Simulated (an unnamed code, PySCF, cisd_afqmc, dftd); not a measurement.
Species: C2H6, charge 0, singlet. C2H6 (SMILES CC).
B3LYP-D3(BJ)/def2-TZVP minimum from the unnamed code:
```
C
H 1 1.0919
H 1 1.0919 2 107.56
H 1 1.0919 2 107.56 3 -115.60
C 1 1.5262 2 111.32 4 -122.20
H 5 1.0919 1 111.32 2 180.00
H 5 1.0919 6 107.56 1 122.20
H 5 1.0919 6 107.56 7 115.60
```
Charge 0, spin multiplicity 1.

Wanted: enthalpy of formation at 298 K (by atomisation, with ideal-gas terms from PySCF's Hessian at B3LYP-D3(BJ)/def2-TZVP and the atoms' measured values of the G2/97 table; no spin-orbit terms), in kcal/mol. Radicals and triplets start from unrestricted determinants; spin-orbit coupling is neglected. Cores are frozen in correlated methods. Rows without X2C or -DK are non-relativistic. AFQMC is phaseless with a CISD trial state; ± is one standard error, without the phaseless bias. Outlying blocks are dropped, and bars are widened where a walk drifts. Over all cases where full CI ran beside it in this data, AFQMC minus full CI had a median of +0.1 mEh and passed +0.4 mEh in a tenth of the cases. CBS(X,Y): correlation extrapolated as X^-3, Hartree-Fock from the larger set (Q,5: extrapolated as (X+1)exp(-9√X)). A bracket is a step between two methods taken in the basis named. Functionals run without relativity, which enters their misses. Double hybrids freeze cores in their MP2 part. 'core' is core correlation in cc-pwCVTZ, 'X2C' scalar relativity in cc-pVTZ-DK, both at CCSD(T). For partners of very few electrons the exact lower level stands in for a higher one.

Measured: -20.0 kcal/mol, -83.8 kJ/mol (Active Thermochemical Tables 1.112 (ions: stationary electron), as tabulated in the package chemicals); atomic spin-orbit terms, which the calculations lack, would raise the computed values.

```tsv
level	program	enthalpy of formation at 298 K (kcal/mol)	error against that value
PBE-D3(BJ)/def2-TZVPD	unnamed code + dftd3	-25.5	-5.5
PBE-D4/def2-TZVPD	unnamed code + dftd4	-25.1	-5.1
PBE0-D4/def2-TZVPD	unnamed code + dftd4	-19.8	0.2
r2SCANh-D4/def2-TZVPD	unnamed code + dftd4	-16.7	3.3
CAM-B3LYP-D3(BJ)/def2-TZVPD	unnamed code + dftd3	-22.5	-2.5
B2PLYP-D4/def2-TZVPD	unnamed code + dftd4	-12.3	7.7
MP2/cc-pVTZ	unnamed code	-6.4	13.6
MP2/cc-pV5Z	unnamed code	-17.2	2.8
MP2/CBS(cc-pVTZ,cc-pVQZ)	unnamed code	-20.0	0.0
CCSD/cc-pVDZ	unnamed code	27.9	47.9
CCSD/CBS(cc-pVTZ,cc-pVQZ)	unnamed code	-12.3	7.7
CCSDT(Q)/cc-pVDZ	unnamed code	23.6	43.6
AFQMC/CISD/cc-pVDZ	cisd_afqmc	23.6 ± 0.2	43.6
AFQMC/CISD/cc-pVTZ	cisd_afqmc	-6.6 ± 0.2	13.4
CCSD(T)/CBS(cc-pVQZ,cc-pV5Z) + [CCSDT(Q) - CCSD(T)]/cc-pVDZ + core + X2C	unnamed code	-20.3	-0.3
```
